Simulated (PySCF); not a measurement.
Gas-phase reaction: 3 C4H6 (cyclic) ⇌ 4 C2H2 (acetylene) + 2 C2H5

Energies from PySCF, thermal terms from the rigid-rotor harmonic-oscillator model, ideal gas at 1 bar. Table values come from the NASA 1993 polynomials. S°(298 K) at PBE0/def2-TZVP differs from the NASA 1993 table for C2H5 (+9 J/mol/K); whether the harmonic model or the table's entry is off was not settled. † marks an energy on the PBE0/def2-TZVP geometry and frequencies; other levels use their own. 6-31G* has spherical d functions here. Open shells (unrestricted): C2H5 (multiplicity 2); the rest are closed-shell singlets. The harmonic model lacks anharmonicity and excited electronic states, which grow with temperature; levels with a mode under 35 cm⁻¹ are left out. Internal rotation in C2H5 is treated as a harmonic vibration of one conformer, which makes the entropy rough. The table's entry may be an old estimate for C4H6 (cyclic), C2H5 (not checked at source).

ΔH° and ΔS° at 298 K: table 680 kJ, 512 J/K; BLYP/def2-TZVP† 558 kJ, 528 J/K; HF/6-31G* 549 kJ, 519 J/K; HF/def2-TZVP† 475 kJ, 528 J/K; M06-2X/def2-TZVP† 686 kJ, 528 J/K; PBE0/def2-SVP† 849 kJ, 528 J/K.

Problem. With the heat capacities included, give log10 K at 500, 600, 800, 1200, 1400 K for each.

Solution. 
```json
[
 {"T (K)": "500", "table": "-43.9", "BLYP/def2-TZVP†": "-30.3", "HF/6-31G*": "-29.8", "HF/def2-TZVP†": "-21.6", "M06-2X/def2-TZVP†": "-43.7", "PBE0/def2-SVP†": "-60.6"},
 {"T (K)": "600", "table": "-31.8", "BLYP/def2-TZVP†": "-20.3", "HF/6-31G*": "-19.9", "HF/def2-TZVP†": "-13.1", "M06-2X/def2-TZVP†": "-31.4", "PBE0/def2-SVP†": "-45.6"},
 {"T (K)": "800", "table": "-16.7", "BLYP/def2-TZVP†": "-7.7", "HF/6-31G*": "-7.5", "HF/def2-TZVP†": "-2.3", "M06-2X/def2-TZVP†": "-16.1", "PBE0/def2-SVP†": "-26.7"},
 {"T (K)": "1200", "table": "-1.6", "BLYP/def2-TZVP†": "4.8", "HF/6-31G*": "4.9", "HF/def2-TZVP†": "8.4", "M06-2X/def2-TZVP†": "-0.7", "PBE0/def2-SVP†": "-7.8"},
 {"T (K)": "1400", "table": "2.7", "BLYP/def2-TZVP†": "8.4", "HF/6-31G*": "8.4", "HF/def2-TZVP†": "11.5", "M06-2X/def2-TZVP†": "3.6", "PBE0/def2-SVP†": "-2.4"}
]
```
Ten kJ in ΔG° is worth 1.04 decades in K at 500 K and 0.37 at 1400 K. Holding ΔH° and ΔS° at their 298 K values would give 1.4 (table), 6.8 (BLYP/def2-TZVP†), 6.6 (HF/6-31G*) at 1400 K.
